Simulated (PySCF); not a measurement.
# Frontier orbitals and the lowest excitations

Compound: C5H4.
SMILES with atom numbers: `[CH:1]#[C:2][C:3]1=[CH:4][CH2:5]1` (hydrogens: H6 on C1; H7 on C4; H8, H9 on C5)

Method used: PySCF 2.14.0, density-fitted response routines, TDDFT PBE0/def2-SVPD, vertical, gas phase, core orbitals frozen in the response. Isolated species at its GFN2-xTB geometry, gas phase.

Kohn–Sham orbitals with the atoms that hold most of them (Löwdin shares over 4%, at most four atoms; ? is withheld):

```json
{"orbital": "LUMO+2", "ε (eV)": "1.07", "atoms": "C4 20%, C1 19%, C5 16%, C2 14%"}
{"orbital": "LUMO+1", "ε (eV)": "0.57", "atoms": "C1 33%, C2 30%, C5 10%, H6 9%"}
{"orbital": "LUMO", "ε (eV)": "?", "atoms": "C4 29%, C3 21%, C1 20%, C2 15%"}
{"orbital": "HOMO", "ε (eV)": "-6.97", "atoms": "?"}
{"orbital": "HOMO-1", "ε (eV)": "-7.80", "atoms": "?"}
{"orbital": "HOMO-2", "ε (eV)": "-9.40", "atoms": "C5 32%, C4 28%, C3 14%, C2 11%"}
{"orbital": "HOMO-3", "ε (eV)": "-9.44", "atoms": "C2 34%, C1 24%, C3 18%, C5 10%"}
```

**Question.** Which atoms hold the HOMO-1, and with what shares?

**Answer.** C1 (bonded to C and H) 34%; C2 (bonded to 2 C) 28%; C5 (bonded to 2 C and 2 H) 14%; C3 (bonded to 3 C) 11%.

**Question.** Give the leading atoms of the HOMO.

**Answer.** C4 (bonded to 2 C and H) 25%; C3 (bonded to 3 C) 18%; C1 (bonded to C and H) 18%; C2 (bonded to 2 C) 13%.

**Question.** What is the LUMO energy, and the HOMO–LUMO gap?

**Answer.** ε(LUMO) = -1.23 eV; the gap is 5.74 eV (0.2110 hartree).

**Question.** The HOMO–LUMO gap is 5.74 eV. Where does the response calculation put the lowest singlet, and from which orbitals?

**Answer.** S1 is at 4.78 eV (f = 0.0001), 0.96 eV below the gap, made of HOMO-1→LUMO (99%). Its leading pair isn't HOMO and LUMO; the energies of that pair differ by 6.57 eV. Without the coupling terms of the response equations the lowest excitation would equal the gap.

**Question.** One configuration dominates each of S1, S2, S3 and S4. Which, and how do the shares of the two leading atoms of either orbital change from the occupied to the empty one?

**Answer.** 
- S1 (4.78 eV, f 0.0001), HOMO-1→LUMO (99%): C1 34% → 20%, C2 28% → 15%, C4 at most 12% → 29%, C3 11% → 21%
- S2 (5.09 eV, f 0.177), HOMO→LUMO (88%): C4 25% → 29%, C3 18% → 21%
- S3 (5.87 eV, f 0.0001), HOMO→LUMO+1 (96%): C4 25% → at most 10%, C3 18% → at most 10%, C1 18% → 33%, C2 13% → 30%
- S4 (6.41 eV, f 0.0018), HOMO-2→LUMO (98%): C5 32% → at most 15%, C4 28% → 29%, C3 14% → 21%

The TDDFT PBE0/def2-SVPD run behind this (9 atoms in its input) took 4.6 s of wall time on one thread of AMD EPYC 9R14, with a peak memory of 0.57 GiB. The host was shared with other jobs, which can slow a run.
